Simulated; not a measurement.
The input, for the program:

```yaml
crystal:
  periodic: [false, false, false]
  atoms:
    - {symbol: Ta, position_ang: [0.000000, 0.000000, 0.000000]}
    - {symbol: H, position_ang: [0.000000, 0.000000, 1.734000]}
basis:
  gaussian: {orbitals: def2-TZVP}
total_charge: 1
magnetization: {spin_polarized: true, initial_magnetization: 1}
correlation: {method: ccsdt_q, electrons: outside_noble_gas}
```

```sh
$ dft run in.yaml --threads 1 --pin off --events-out ev --progress --plain --max-ram 2393MiB
```

Roughly how long does this take on 1 thread of Arm Neoverse V2, shared host, and how much host memory?

46 s wall and 0.2 GiB.

```
721 factors; integrals over basis functions are off by at most 9.0e-7 eV
mean field evaluation 1: about -1537.9242 eV, gradient 1.2e1 eV
mean field evaluation 2: about -1537.9243 eV, gradient 1.2e1 eV
mean field evaluation 4: about -1539.0694 eV, gradient 1.5e0 eV
mean field evaluation 8: about -1539.2127 eV, gradient 7.9e-1 eV
mean field evaluation 16: about -1540.3078 eV, gradient 1.5e-6 eV
mean field evaluation 32: about -1539.2238 eV, gradient 8.2e-1 eV
mean field evaluation 64: about -1540.3076 eV, gradient 4.3e-2 eV
mean field evaluation 96: about -1540.0117 eV, gradient 3.1e-6 eV
mean field evaluation 128: about -1540.2848 eV, gradient 3.4e-1 eV
mean field evaluation 160: about -1540.3078 eV, gradient 2.6e-2 eV
...
mean field -1540.40667593 eV, -56.6089012153 hartree, gradient 2.4e-6 eV, S^2 1.744525; 38 other end points of the search recorded, 0 dependent functions left out
determinant -1540.40667593 eV, -56.6089012153 hartree, with singles and doubles -1542.45968284 eV, -56.6843478275 hartree
determinant -1540.30778672 eV, -56.6052671040 hartree, with singles and doubles -1542.40415408 eV, -56.6823071835 hartree
determinant -1540.17791039 eV, -56.6004942368 hartree, with singles and doubles -1542.28851775 eV, -56.6780576266 hartree
determinant -1540.15275184 eV, -56.5995696769 hartree, with singles and doubles -1542.28179943 eV, -56.6778107330 hartree
determinant -1540.12997882 eV, -56.5987327841 hartree, with singles and doubles -1542.26217329 eV, -56.6770894856 hartree
determinant -1540.02616007 eV, -56.5949175155 hartree, with singles and doubles -1542.22059266 eV, -56.6755614255 hartree
determinant -1540.01171615 eV, -56.5943867109 hartree, with singles and doubles -1542.23715615 eV, -56.6761701226 hartree
determinant -1539.90775368 eV, -56.5905661606 hartree, with singles and doubles -1542.15823735 eV, -56.6732699104 hartree
determinant -1539.73978973 eV, -56.5843935995 hartree, with singles and doubles -1542.11660774 eV, -56.6717400504 hartree
determinant -1539.64675068 eV, -56.5809744774 hartree, with singles and doubles -1542.08682671 eV, -56.6706456177 hartree
determinant -1539.59532382 eV, -56.5790845750 hartree, with singles and doubles -1541.77598405 eV, -56.6592223606 hartree
determinant -1539.56181973 eV, -56.5778533228 hartree, with singles and doubles -1542.04910245 eV, -56.6692592765 hartree
determinant -1539.26572676 eV, -56.5669721065 hartree, with singles and doubles -1541.66599748 eV, -56.6551804285 hartree
determinant -1538.80884034 eV, -56.5501818406 hartree, with singles and doubles -1541.20830222 eV, -56.6383604380 hartree
determinant -1538.57743709 eV, -56.5416779280 hartree, with singles and doubles -1541.18822178 eV, -56.6376224955 hartree
determinant -1540.40667593 eV, -56.6089012153 hartree, with singles and doubles -1542.52355698 eV, -56.6866951591 hartree
determinant -1540.30778672 eV, -56.6052671040 hartree, with singles and doubles -1542.43059269 eV, -56.6832787842 hartree
determinant -1540.17791039 eV, -56.6004942368 hartree, with singles and doubles -1542.36473636 eV, -56.6808586089 hartree
determinant -1540.15275184 eV, -56.5995696769 hartree, with singles and doubles -1542.35268561 eV, -56.6804157521 hartree
determinant -1540.12997882 eV, -56.5987327841 hartree, with singles and doubles -1542.37361022 eV, -56.6811847172 hartree
determinant -1540.02616007 eV, -56.5949175155 hartree, with singles and doubles -1542.30914626 eV, -56.6788157103 hartree
determinant -1540.01171615 eV, -56.5943867109 hartree, with singles and doubles -1542.32185632 eV, -56.6792827965 hartree
determinant -1539.90775368 eV, -56.5905661606 hartree, with singles and doubles -1542.29830387 eV, -56.6784172600 hartree
determinant -1539.73978973 eV, -56.5843935995 hartree, with singles and doubles -1542.27163077 eV, -56.6774370415 hartree
determinant -1539.64675068 eV, -56.5809744774 hartree, with singles and doubles -1542.26753510 eV, -56.6772865285 hartree
determinant -1539.56181973 eV, -56.5778533228 hartree, with singles and doubles -1542.20840976 eV, -56.6751137122 hartree
determinant -1539.59532382 eV, -56.5790845750 hartree, with singles and doubles -1541.75770790 eV, -56.6585507245 hartree
determinant -1539.26572676 eV, -56.5669721065 hartree, with singles and doubles -1541.62110587 eV, -56.6535306924 hartree
determinant -1538.80884034 eV, -56.5501818406 hartree, with singles and doubles -1541.18169930 eV, -56.6373827989 hartree
determinant -1538.57743709 eV, -56.5416779280 hartree, with singles and doubles -1541.15379965 eV, -56.6363575057 hartree
determinant -1539.50701320 eV, -56.5758392197 hartree, with singles and doubles -1541.97659425 eV, -56.6665946493 hartree
determinant -1539.19631432 eV, -56.5644212466 hartree, with singles and doubles -1541.91611922 eV, -56.6643722330 hartree
determinant -1538.63846447 eV, -56.5439206428 hartree, with singles and doubles -1540.91661381 eV, -56.6276410866 hartree
4 core orbitals not correlated: weight in the atoms' cores, before any rotation towards them, 0.999 or more for the frozen orbitals, at most 0.000 for the correlated occupied ones
reference -1540.40667593 eV, -56.6089012153 hartree; 3, 2 occupied and 39, 40 virtual orbitals, 721 factors
second order -1.51485057 eV of doubles, -0.00000000 eV of singles
...
cycle  62  -2.32152110 eV  change    3.7e-7 eV  update   8.1e-7
cycle  63  -2.32152069 eV  change    4.1e-7 eV  update   7.1e-7
cycle  64  -2.32152040 eV  change    3.0e-7 eV  update   6.6e-7
cycle   1  -2.32152012 eV  update   6.0e-7
cycle   2  -2.32152015 eV  change   -2.5e-8 eV  update   5.7e-7
cycle   3  -2.32152025 eV  change   -9.6e-8 eV  update   5.4e-7
cycle   4  -2.32152051 eV  change   -2.7e-7 eV  update   4.6e-7
cycle   5  -2.32152070 eV  change   -1.8e-7 eV  update   3.6e-7
cycle   6  -2.32152091 eV  change   -2.1e-7 eV  update   2.7e-7
cycle   7  -2.32152101 eV  change   -9.5e-8 eV  update   2.0e-7
perturbative correction -0.00745469 eV, -0.0002739550 hartree
WARN: the results are in doubt because among natural orbitals the method converges to other amplitudes
Total energy: -1542.73565163 eV, -56.6944894936 hartree
In doubt: among natural orbitals the method converges to other amplitudes
```

The determinant's ⟨S²⟩ is 1.74 against 0.75 for a pure state.
